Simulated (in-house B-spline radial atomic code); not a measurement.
Functionals against NIST's ionisation energies down a group: He to Rn

Ionisation energies as differences of self-consistent total energies from an all-electron radial atomic-structure program (B-spline basis): all electrons, radial basis limit, scalar-relativistic (one-electron X2C), spin-polarised at highest spin, spherical densities; exact exchange is averaged over the determinants of each configuration. No spin-orbit coupling, Breit or QED terms. NIST's values run from ground level to ground level, so in open shells the differences also hold multiplet and fine-structure energies that spherical high-spin averages miss. For p electrons of heavy elements the spin-orbit part alone reaches an electronvolt or more. Columns give computed minus NIST, in eV; a star marks a semi-empirical value. Species are left out where the tabulated value is theory, is uncertain by more than 0.12 eV, or (13 ions, such as In⁴⁺, Te⁴⁺ and Bi⁴⁺) lies off its series for all methods alike, which flatters the means a little.

| species | shell | NIST (eV) | LDA exchange-only | RPBE | PBE0 | wB97X | r2SCAN0 | OLYP |
| --- | --- | --- | --- | --- | --- | --- | --- | --- |
| He | 1s | 24.59 | -2.52 | +0.08 | -0.14 | +0.07 | 0.00 | +0.20 |
| Ne | 2p | 21.56 | -1.07 | +0.34 | +0.12 | +0.10 | +0.49 | +0.39 |
| Ar | 3p | 15.76 | -1.29 | +0.01 | +0.04 | -0.02 | +0.27 | -0.01 |
| Kr | 4p | 14.00 | -1.14 | +0.03 | +0.12 | -0.03 | +0.36 | 0.00 |
| Xe | 5p | 12.13 | -0.88 | +0.19 | +0.31 | +0.13 | +0.51 | +0.12 |
| Rn | 6p | 10.75 | -0.18 | +0.82 | +0.95 | +0.75 | +1.14 | +0.73 |

Task: How do the methods rank, and which species is hardest?

Result: Mean absolute (signed) differences: wB97X 0.18 (+0.17) eV; OLYP 0.24 (+0.24) eV; RPBE 0.24 (+0.24) eV; PBE0 0.28 (+0.23) eV; r2SCAN0 0.46 (+0.46) eV; LDA exchange-only 1.18 (-1.18) eV. For Rn, which loses a 6p electron, the nearest method is off by -0.18 eV, the largest such miss.

Run times: 36 timed runs behind this took 0.08 to 8.8 s of wall time each (median 0.38 s), on one thread (processor not recorded).
